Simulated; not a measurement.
Rock-salt SrTe was calculated with LDA (plane waves, PAW).

Numerical settings: plane-wave cutoff 520 eV, 12×12×12 k mesh, perturbation theory, force constants from a 4×4×4 q mesh, scalar-relativistic PAW data made under PBE.

**Question.** Estimate the TO(Γ) frequency, zone-centre LO phonon frequency and zero-point energy that the calculation returns.

**Answer.** 
TO(Γ) frequency: 125 cm⁻¹
zone-centre LO phonon frequency: 167 cm⁻¹
zero-point energy: 0.019 eV/atom

Spin–orbit coupling is not included.

Computing time: around 30 core-minutes (rough).
